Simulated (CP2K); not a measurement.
# SO (sulfur oxide) at UPBE/TZV2P-MOLOPT-PBE-GTH (core potential)

Aim: the energy change on altering one bond length of SO (sulfur oxide) at UPBE/TZV2P-MOLOPT-PBE-GTH (core potential), from 2 runs. 

The calculation is run with CP2K 2026.2.

6 further runs of the same task are left out: 3 that didn't finish, 3 set aside as unsound or not needed.

## (1) The system as given

SO: 2 atoms, total charge 0, spin state triplet. As SMILES, `O=S`. The bond length is the measured one.

Bond lengths: O1–S2 1.481 Å.

## (2) A single-point energy at UPBE/TZV2P-MOLOPT-PBE-GTH (core potential)

The input, run.inp:

```
&FORCE_EVAL
    METHOD QUICKSTEP
    &DFT
        BASIS_SET_FILE_NAME BASIS_MOLOPT_UZH
        POTENTIAL_FILE_NAME POTENTIAL_UZH
        MULTIPLICITY 3
        UKS T
        &QS
            METHOD GPW
            EPS_DEFAULT 1.0E-10
        &END QS
        &MGRID
            CUTOFF 400
            REL_CUTOFF 50
            NGRIDS 4
        &END MGRID
        &POISSON
            PERIODIC NONE
            POISSON_SOLVER MULTIPOLE
        &END POISSON
        ! SCF settings
        &SCF
            SCF_GUESS ATOMIC
            EPS_SCF 1.0E-06
            MAX_SCF 40
            &OT
                MINIMIZER CG
                PRECONDITIONER FULL_SINGLE_INVERSE
            &END OT
            &OUTER_SCF
                EPS_SCF 1.0E-06
                MAX_SCF 8
            &END OUTER_SCF
        &END SCF
        ! functional
        &XC
            &XC_FUNCTIONAL PBE
            &END XC_FUNCTIONAL
        &END XC
        &PRINT
            &MOMENTS
                PERIODIC F
                REFERENCE COM
                MAX_MOMENT 1
            &END MOMENTS
            &MO_CUBES
                NLUMO 3
                NHOMO -1
                WRITE_CUBE F
            &END MO_CUBES
            &HIRSHFELD OFF
            &END HIRSHFELD
        &END PRINT
    &END DFT
    &SUBSYS
        &CELL
            ABC 7 7 8.5
            PERIODIC NONE
        &END CELL
        &COORD
            O      0.000000     0.000000     0.000000
            S      0.000000     0.000000     1.481087
        &END COORD
        &TOPOLOGY
            &CENTER_COORDINATES
            &END CENTER_COORDINATES
        &END TOPOLOGY
        &KIND O
            BASIS_SET TZV2P-MOLOPT-PBE-GTH-q6
            POTENTIAL GTH-PBE-q6
        &END KIND
        &KIND S
            BASIS_SET TZV2P-MOLOPT-PBE-GTH-q6
            POTENTIAL GTH-PBE-q6
        &END KIND
    &END SUBSYS
&END FORCE_EVAL

&GLOBAL
    PROJECT run
    RUN_TYPE ENERGY
    PRINT_LEVEL MEDIUM
&END GLOBAL
```

Run with:

```console
$ OMP_NUM_THREADS=1 cp2k.psmp run.inp > run.out
```

The log of the run:

```text
CP2K| version string:                                       CP2K version 2026.2
[...]
 GLOBAL| Method name                                                        CP2K
[...]
 GLOBAL| Run type                                                         ENERGY
[...]
 DFT| Spin unrestricted (spin-polarized) Kohn-Sham calculation               UKS
 DFT| Multiplicity                                                             3
[...]
 DFT| Charge                                                                   0
[...]
 FUNCTIONAL| PBE:
 QS| Method:                                                                 GPW
[...]
 QS| Density cutoff [a.u.]:                                                200.0
[...]
 QS| Relative density cutoff [a.u.]:                                        25.0
[...]
                             - Atoms:                                          2
[...]
                             - Spherical basis functions:                     58
[...]
 Number of electrons:                                                          7
[...]
     1 OT CG       0.80E-01    1.0     0.08049496       -25.2095656761 -2.52E+01
[...]
    38 OT CG       0.27E+00    1.0     0.00000062       -26.1785392391 -1.04E-10
  *** SCF run converged in    38 steps ***
[...]
  Overlap energy of the core charge distribution:               0.00000010936274
  Self energy of the core charge distribution:                -65.71460274504228
  Core Hamiltonian energy:                                     17.16171071790468
  Hartree energy:                                              28.05864207609575
  Exchange-correlation energy:                                 -5.68428939746881
  Total energy:                                               -26.17853923914792
[...]
                     Mulliken Population Analysis
 #  Atom  Element  Kind  Atomic population (alpha,beta) Net charge  Spin moment
       1     O        1         3.448053     2.783693    -0.231747     0.664360
       2     S        2         3.551947     2.216307     0.231747     1.335640
 # Total charge and spin        7.000000     5.000000     0.000000     2.000000
[...]
  Dipole moment [Debye]
    X= -0.5989512E-05 Y=  0.1208524E-05 Z=  0.1439476E+01  Total=      1.4394756
[...]
 HOMO - LUMO gap [eV] :    5.484799
 ENERGY| Total FORCE_EVAL ( QS ) energy [hartree]            -26.178539239147923
[...]
```

Wall time 63 s (1 thread of Arm Neoverse V1, shared host); peak memory 0.54 GiB.

## (3) The distorted shape, same level

The input, job.inp:

```
&FORCE_EVAL
  METHOD QS
  &DFT
    BASIS_SET_FILE_NAME BASIS_MOLOPT_UZH
    POTENTIAL_FILE_NAME POTENTIAL_UZH
    MULTIPLICITY 3
    UKS T
    &QS
      METHOD GPW
      EPS_DEFAULT 1.0E-10
    &END
    &MGRID
      CUTOFF 400
      REL_CUTOFF 50
      NGRIDS 4
    &END
    &POISSON
      PERIODIC NONE
      POISSON_SOLVER MULTIPOLE
    &END
    &SCF
      SCF_GUESS ATOMIC
      EPS_SCF 1.0E-06
      MAX_SCF 50
      &OT
        MINIMIZER DIIS
        PRECONDITIONER FULL_ALL
      &END
      &OUTER_SCF
        EPS_SCF 1.0E-06
        MAX_SCF 8
      &END
    &END
    &XC
      &XC_FUNCTIONAL PBE
      &END
    &END
    &PRINT
      &MOMENTS
        PERIODIC F
        REFERENCE COM
        MAX_MOMENT 1
      &END
      &MO_CUBES
        NLUMO 3
        NHOMO -1
        WRITE_CUBE F
      &END
      &HIRSHFELD OFF
      &END
    &END
  &END
  &SUBSYS
    &CELL
      ABC 7 7 9.7
      PERIODIC NONE
    &END
    &COORD
      O      0.000000     0.000000    -1.184913
      S      0.000000     0.000000     1.481087
    &END
    &TOPOLOGY
      &CENTER_COORDINATES
      &END
    &END
    &KIND O
      BASIS_SET TZV2P-MOLOPT-PBE-GTH-q6
      POTENTIAL GTH-PBE-q6
    &END
    &KIND S
      BASIS_SET TZV2P-MOLOPT-PBE-GTH-q6
      POTENTIAL GTH-PBE-q6
    &END
  &END
&END

&GLOBAL
  PROJECT job
  RUN_TYPE ENERGY
  PRINT_LEVEL MEDIUM
&END
```

Run with:

```console
$ OMP_NUM_THREADS=1 cp2k.psmp -i job.inp > job.out 2>&1
```

The log of the run:

```text
CP2K| version string:                                       CP2K version 2026.2
[...]
 GLOBAL| Method name                                                        CP2K
[...]
 GLOBAL| Run type                                                         ENERGY
[...]
 DFT| Spin unrestricted (spin-polarized) Kohn-Sham calculation               UKS
 DFT| Multiplicity                                                             3
[...]
 DFT| Charge                                                                   0
[...]
 FUNCTIONAL| PBE:
 QS| Method:                                                                 GPW
[...]
 QS| Density cutoff [a.u.]:                                                200.0
[...]
 QS| Relative density cutoff [a.u.]:                                        25.0
[...]
                             - Atoms:                                          2
[...]
                             - Spherical basis functions:                     58
[...]
 Number of electrons:                                                          7
[...]
     1 OT DIIS     0.15E+00    0.9     0.07732273       -25.4242872564 -2.54E+01
[...]
     3 OT DIIS     0.15E+00    1.0     0.00000065       -25.9776057138 -1.26E-10
  *** SCF run converged in     3 steps ***
[...]
  Overlap energy of the core charge distribution:               0.00000000000000
  Self energy of the core charge distribution:                -65.71460274504228
  Core Hamiltonian energy:                                     16.67847241615326
  Hartree energy:                                              28.52588260573419
  Exchange-correlation energy:                                 -5.46735799060004
  Total energy:                                               -25.97760571375489
[...]
                     Mulliken Population Analysis
 #  Atom  Element  Kind  Atomic population (alpha,beta) Net charge  Spin moment
       1     O        1         3.932049     2.198146    -0.130196     1.733903
       2     S        2         3.067951     2.801854     0.130196     0.266097
 # Total charge and spin        7.000000     5.000000     0.000000     2.000000
[...]
  Dipole moment [Debye]
    X= -0.3247142E-01 Y= -0.1423568E-04 Z=  0.1371044E+01  Total=      1.3714287
[...]
 WARNING : did not converge in ot_eigensolver
 number of iterations          299  exceeded maximum
 current gradient / target gradient   2.4828781000243823E-005  /    1.0000000000000001E-005
[...]
 HOMO - LUMO gap [eV] :    0.678689
 ENERGY| Total FORCE_EVAL ( QS ) energy [hartree]            -25.977605713754887
[...]
```

It took 1.8 min on 1 thread of Arm Neoverse V1, shared host; peak memory 0.58 GiB.

## (4) Outcome

Level: UPBE/TZV2P-MOLOPT-PBE-GTH (core potential).

```
                                                         quantity         value
                                        first shape: total energy  -26.17854 Eh
                                       first shape: dipole moment        1.44 D
                  first shape: HOMO energy (highest over α and β)      -6.03 eV
                   first shape: LUMO energy (lowest over α and β)      -4.21 eV
                                                first shape: ⟨S²⟩         2.006
                                    distorted shape: total energy  -25.97761 Eh
                                   distorted shape: dipole moment        1.37 D
              distorted shape: HOMO energy (highest over α and β)      -7.02 eV
               distorted shape: LUMO energy (lowest over α and β)      -6.34 eV
                                            distorted shape: ⟨S²⟩         2.732
energy change with the O1–S2 bond stretched from 1.481 to 2.666 Å      5.468 eV
```

**Reading.** With the O1–S2 bond stretched from 1.481 to 2.666 Å the energy rises by 5.47 eV (126 kcal/mol). The first shape isn't relaxed at this level, so the change isn't measured from a minimum. ⟨S²⟩ (distorted shape) is 2.73 where a pure triplet has 2.00: the reference is spin-contaminated.
